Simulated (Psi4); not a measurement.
**M06-L/cc-pVDZ (sweep point 1) run of PNH4 (SMILES N=[PH3])**

Aim: the vertical electron affinity of PNH4 at M06-L/cc-pVDZ (sweep point 1), from 2 runs. 

Program for the calculation: Psi4 1.11.

## 1. The molecule

PNH4: 6 atoms, total charge 0, spin state singlet. SMILES: `N=[PH3]`. The shape is that of a GFN2-xTB optimisation.

Bond lengths: N1–P2 1.541 Å, N1–H3 1.008 Å, P2–H4 1.400 Å, P2–H5 1.400 Å, P2–H6 1.376 Å. Angles: N1–P2–H4 122.7°, N1–P2–H5 122.7°, N1–P2–H6 107.3°, P2–N1–H3 115.5°, H4–P2–H5 97.9°, H4–P2–H6 101.3°, H5–P2–H6 101.2°.

## 2. A single-point energy at M06-L/cc-pVDZ (sweep point 1)

calc.in

```
memory 1600 MB

molecule system {
  0 1
  N      0.614450    -0.712610     0.868100
  P     -0.156770     0.225050    -0.081540
  H      1.035260    -1.519270     0.433750
  H     -1.299680    -0.179570    -0.781270
  H      0.465280     0.930830    -1.118320
  H     -0.658550     1.255570     0.679280
  units angstrom
  symmetry c1
}

set puream true
set scf_type pk
set dft_radial_points 99
set dft_spherical_points 590

E = energy('m06-l/cc-pVDZ')
print_variables()
```

Launch:

```console
$ psi4 -i calc.in -o calc.out -n 1
```

calc.out:

```text
[...]
  Running in c1 symmetry.
[...]
  Nuclear repulsion =   66.191009531758780
[...]
  Multiplicity = 1
[...]
  Nalpha       = 13
  Nbeta        = 13
[...]
    Number of basis functions: 52
[...]
   @RKS iter   1:  -398.14664255743008    1.79900e-01   1.53140e-02 ADIIS/DIIS
[...]
   @RKS iter   9:  -398.44282459054318   -1.33646e-08   5.09143e-07 DIIS
[...]
    Orbital Energies [Eh]
    ---------------------
    Doubly Occupied:
       1A    -76.827260     2A    -14.117897     3A     -6.570847
       4A     -4.681223     5A     -4.680198     6A     -4.679182
       7A     -0.807721     8A     -0.602621     9A     -0.429123
      10A     -0.391326    11A     -0.373900    12A     -0.234006
      13A     -0.196998
[...]
  @RKS Final Energy:  -398.44282459054318
   => Energetics <=
    Nuclear Repulsion Energy =             66.1910095317587803
    One-Electron Energy =                -679.8877627193063518
    Two-Electron Energy =                 247.0083175879717601
    DFT Exchange-Correlation Energy =     -31.7543889909673887
    Empirical Dispersion Energy =           0.0000000000000000
    VV10 Nonlocal Energy =                  0.0000000000000000
    Total Energy =                       -398.4428245905431822
[...]
 Multipole Moments:
 ------------------------------------------------------------------------------------
     Multipole            Electronic (a.u.)      Nuclear  (a.u.)        Total (a.u.)
 ------------------------------------------------------------------------------------
 L = 1.  Multiply by 2.5417464519 to convert [e a0] to [Debye]
 Dipole X            :          0.1204714           -0.4762264           -0.3557550
 Dipole Y            :         -0.0987345            0.3972499            0.2985154
 Dipole Z            :          0.3074648           -1.1746566           -0.8671918
 Magnitude           :                                                    0.9837148
[...]
```

It took 16 s on 1 thread of Intel Xeon Platinum 8488C (Sapphire Rapids), shared host; peak memory 0.96 GiB.

## 3. The doublet anion, same level

calc.in

```
memory 1600 MB

molecule mol {
  -1 2
  N      0.614450    -0.712610     0.868100
  P     -0.156770     0.225050    -0.081540
  H      1.035260    -1.519270     0.433750
  H     -1.299680    -0.179570    -0.781270
  H      0.465280     0.930830    -1.118320
  H     -0.658550     1.255570     0.679280
  units angstrom
  symmetry c1
}

set {
  basis cc-pVDZ
  reference uks
  puream true
  scf_type pk
  dft_radial_points 99
  dft_spherical_points 590
  maxiter 150
}

e, wfn = energy("m06-l", return_wfn=True)
```

Launch:

```console
$ psi4 -i calc.in -o calc.out -n 1
```

calc.out:

```text
[...]
  Running in c1 symmetry.
[...]
  Nuclear repulsion =   66.191009531758780
[...]
  Multiplicity = 2
[...]
  Nalpha       = 14
  Nbeta        = 13
[...]
    Number of basis functions: 52
[...]
   @UKS iter   1:  -397.87926723762695    4.47276e-01   1.77850e-02 DIIS/ADIIS
[...]
   @UKS iter  13:  -398.31545162681539   -2.27017e-08   4.41809e-07 DIIS
[...]
   @S^2 Observed:                7.520638756E-01
[...]
    Orbital Energies [Eh]
    ---------------------
    Alpha Occupied:
       1A    -76.573008     2A    -13.877720     3A     -6.313477
       4A     -4.424779     5A     -4.424705     6A     -4.420576
       7A     -0.569997     8A     -0.362627     9A     -0.195332
      10A     -0.154102    11A     -0.134817    12A     -0.004959
      13A      0.031586    14A      0.224705
    Alpha Virtual:
      15A      0.247891    16A      0.277437    17A      0.296772
      18A      0.346622    19A      0.500200    20A      0.519910
      21A      0.608501    22A      0.659477    23A      0.685742
      24A      0.723281    25A      0.733396    26A      0.744839
[...]
  @UKS Final Energy:  -398.31545162681539
   => Energetics <=
    Nuclear Repulsion Energy =             66.1910095317587803
    One-Electron Energy =                -686.1414960354779851
    Two-Electron Energy =                 253.6020704986543137
    DFT Exchange-Correlation Energy =     -31.9670356217505329
    Empirical Dispersion Energy =           0.0000000000000000
    VV10 Nonlocal Energy =                  0.0000000000000000
    Total Energy =                       -398.3154516268153884
[...]
 Multipole Moments:
 ------------------------------------------------------------------------------------
     Multipole            Electronic (a.u.)      Nuclear  (a.u.)        Total (a.u.)
 ------------------------------------------------------------------------------------
 L = 1.  Multiply by 2.5417464519 to convert [e a0] to [Debye]
 Dipole X            :          0.5079633           -0.4762264            0.0317369
 Dipole Y            :         -0.6207194            0.3972499           -0.2234695
 Dipole Z            :          0.6161973           -1.1746566           -0.5584593
 Magnitude           :                                                    0.6023476
[...]
```

Wall time 26 s (1 thread of Intel Xeon Platinum 8488C (Sapphire Rapids), shared host); peak memory 0.97 GiB.

## 4. What came out

At M06-L/cc-pVDZ (sweep point 1):

| quantity | value |
| --- | --- |
| singlet PNH4: total energy | -398.44282 Eh |
| singlet PNH4: dipole moment | 2.50 D |
| singlet PNH4: HOMO energy | -5.36 eV |
| singlet PNH4: LUMO energy | 0.74 eV |
| singlet PNH4: HOMO–LUMO gap | 6.11 eV |
| doublet anion: total energy | -398.31545 Eh |
| doublet anion: HOMO energy (highest over α and β) | 6.11 eV |
| doublet anion: LUMO energy (lowest over α and β) | 6.67 eV |
| doublet anion: ⟨S²⟩ | 0.752 |
| vertical electron affinity (to the doublet anion) | -3.466 eV |

The anion lies 3.47 eV (334 kJ/mol) above the neutral: the electron isn't bound at this level, and such a value depends on the basis. Without diffuse functions anions come out too high. 
